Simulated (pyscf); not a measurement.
HO–P(OH)–SiH₃ → HO–PH–OH + SiH₂ [singlet] (1,1-elimination; singlet surface; P–Si, H–Si broken, H–P formed). Single points on ωB97X-D3(BJ)/def2-SVP structures (PySCF, gas phase). Correlated levels are frozen-core, on RHF or UHF. ΔMP2 is the change of the MP2 total energy from the triple- to the quadruple-zeta basis. Energies in kcal/mol from the reactant's lowest minimum found.

```csv
level,barrier,reaction energy
ωB97X-D3(BJ)/def2-TZVP,52.8,+61.9
PBE/def2-TZVP,40.9,+56.9
r²SCAN/def2-TZVP,…,+60.7
B3LYP-D3(BJ)/def2-TZVP,47.5,+55.5
PBE0-D3(BJ)/def2-TZVP,45.6,+59.7
MP2/def2-QZVPP,50.6,+58.3
CCSD(T)/def2-TZVPP + ΔMP2(QZVPP),…,…
```

Q: Fill in the missing entries.

A: 
- r²SCAN/def2-TZVP, barrier: 44.3
- CCSD(T)/def2-TZVPP + ΔMP2(QZVPP), barrier: 49.6
- CCSD(T)/def2-TZVPP + ΔMP2(QZVPP), reaction energy: +54.3

Of the functionals in the table, B3LYP-D3(BJ) is closest to CCSD(T)/def2-TZVPP + ΔMP2(QZVPP) in the barrier (2.1 kcal/mol apart) and PBE least close (8.7 kcal/mol); that level has limits of its own. On the product side the descent ends in an adduct with a P–Si, H–Si contact, 10.3 kcal/mol under the separated species and 1.2 kcal/mol under the saddle at ωB97X-D3(BJ)/def2-TZVP. At every level in the table the saddle lies under the separated products, which points to a path from their complex (located at ωB97X-D3(BJ) alone), and parting the products costs more than the saddle. What is counted as broken (P–Si, H–Si) persists as a longer contact in the product adduct; parting that adduct is a step of its own. HO–P(OH)–SiH₃ lies 40.9 kcal/mol over its isomer HO–SiH₂–O–PH₂ (electronic energy, ωB97M-D3(BJ)/def2-TZVP). One saddle was located; it need not be the lowest between these sides. The CCSD(T) − MP2 part came from the unnamed code, without density fitting, on the same reference.
